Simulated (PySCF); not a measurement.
The first ionisation energy along the halogens

Calculated with PySCF 2.14 from differences of total energies of unrestricted determinants, without spin-orbit coupling. Values in eV. The last column holds reference values (NIST; (s) semi-empirical, (t) theoretical, else measured). Unmarked ones compare directly (S terms, centres of terms, or small fine structure); those marked * lie between the lowest fine-structure levels and include a spin-orbit shift.

```tsv
element	configurations	PBE0	MP2 (valence)	SCS-MP2 (valence)	MP2 (valence and next inner shell)	SCS-MP2 (valence and next inner shell)	CCSD(T) (valence)	reference
F (x2c-QZVPPall, spin-free X2C)	[He] 2s2 2p5 → [He] 2s2 2p4	17.423	17.340	17.343	17.353	17.350	17.290	17.427
Cl (x2c-QZVPPall, spin-free X2C)	[Ne] 3s2 3p5 → [Ne] 3s2 3p4	12.934	12.829	12.844	12.839	12.850	12.855	12.974
I (x2c-QZVPPall, spin-free X2C)	[Kr] 4d10 5s2 5p5 → [Kr] 4d10 5s2 5p4	10.536	10.375	10.392	10.499	10.475	10.456	10.519
At (x2c-QZVPPall, spin-free X2C)	[Xe] 4f14 5d10 6s2 6p5 → [Xe] 4f14 5d10 6s2 6p4	9.967	9.776	9.795	9.950	9.906	n/a	9.318 *
```

Task: Fill in the row of Br (x2c-QZVPPall, spin-free X2C) ([Ar] 3d10 4s2 4p5 → [Ar] 3d10 4s2 4p4).

Result: PBE0 11.791; MP2 (valence) 11.652; SCS-MP2 (valence) 11.667; MP2 (valence and next inner shell) 11.733; SCS-MP2 (valence and next inner shell) 11.721; CCSD(T) (valence) 11.713; reference 11.844 (eV).

For At a determinant mixes LS terms or the coupling is close to jj, so these rows are model values.

"Valence" correlates the outer s and p shells and, in groups 3 to 12 and the f block, the outer d or f shell, open or full, or the next shell where the ion has no valence electron left; the wider scheme adds the next inner shell.
